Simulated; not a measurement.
A nudged elastic band was laid between two geometries of C₅H₇F (13 atoms, charge 0, multiplicity 1).

These are results of an electronic-structure code, RKS B3LYP-D4/6-31G, not measurements.

```
movable images  : 7
climbing image  : yes
spring          : 5.0 eV/Å²
optimiser       : quadratic models (default)
start path      : IDPP
force threshold : 0.05 eV/Å
iteration limit : 29
end points      : relaxed
```

Image 0:

```xyz
13
Properties=species:S:1:pos:R:3
C 1.482 0.344 -1.349
C 0.314 0.777 -0.841
C -0.455 0.132 0.228
C -1.617 0.644 0.672
C 0.110 -1.137 0.815
F -0.748 -1.654 1.844
H 1.984 0.886 -2.143
H 1.981 -0.555 -1.003
H -0.128 1.689 -1.238
H -2.025 1.557 0.250
H -2.178 0.161 1.461
H 1.092 -0.961 1.269
H 0.209 -1.917 0.052
```

Image 8:

```xyz
13
Properties=species:S:1:pos:R:3
C 0.331 1.009 -1.866
C 0.723 0.545 -0.670
C -0.154 -0.088 0.334
C -1.451 0.215 0.507
C 0.530 -1.125 1.191
F -0.348 -1.617 2.216
H 1.028 1.485 -2.548
H -0.697 0.921 -2.205
H 1.778 0.618 -0.400
H -1.931 0.993 -0.077
H -2.047 -0.297 1.251
H 1.412 -0.703 1.688
H 0.846 -1.989 0.594
```

**Question.** Which bonds break or form, and what moves?

**Answer.** No bond is made or broken. The dihedral H9–C2–C3–C5 goes from 180 to -30°.

**Question.** What energy profile does the band end with?

**Answer.** The run converged. The highest image is number 4 of 0 to 8, 0.258 eV above the first end and 0.138 eV above the last; the last end lies 0.121 eV above the first. A vibrational analysis at the climbing image gives one clearly imaginary mode, 117i cm⁻¹: a first-order saddle point. Limits of this set-up: no polarisation functions.

```csv
image,path coordinate (Å),energy (eV),dihedral H9–C2–C3–C5 (°)
0,0.00,0.000,180
1,0.74,0.043,-161
2,1.47,0.136,-140
3,2.21,0.223,-119
4,2.94,0.258,-98
5,3.56,0.238,-80
6,4.18,0.188,-64
7,4.80,0.139,-47
8,5.42,0.121,-30
```

**Question.** What is the geometry of the highest image?

**Answer.** 
```xyz
13
Properties=species:S:1:pos:R:3
C 1.004 0.260 -1.783
C 0.526 0.818 -0.664
C -0.365 0.113 0.305
C -1.693 0.266 0.347
C 0.369 -0.795 1.260
F -0.528 -1.383 2.217
H 1.662 0.804 -2.454
H 0.742 -0.754 -2.076
H 0.810 1.839 -0.409
H -2.208 0.920 -0.349
H -2.290 -0.262 1.081
H 1.135 -0.245 1.820
H 0.857 -1.615 0.720
```

**Question.** What are the harmonic wavenumbers there?

**Answer.** 117i, 106, 229, 286, 328, 476, 576, 688, 761, 854, 961, 979, 995, 1022, 1036, 1052, 1115, 1236, 1277, 1351, 1414, 1465, 1496, 1537, 1701, 1745, 3045, 3091, 3144, 3165, 3184, 3252, 3279 cm⁻¹.

The run took 4.3 min on 1 thread of Intel(R) Xeon(R) Platinum 8259CL CPU @ 2.50GHz (Skylake/Cascade Lake) (shared host), peak memory 0.24 GiB.
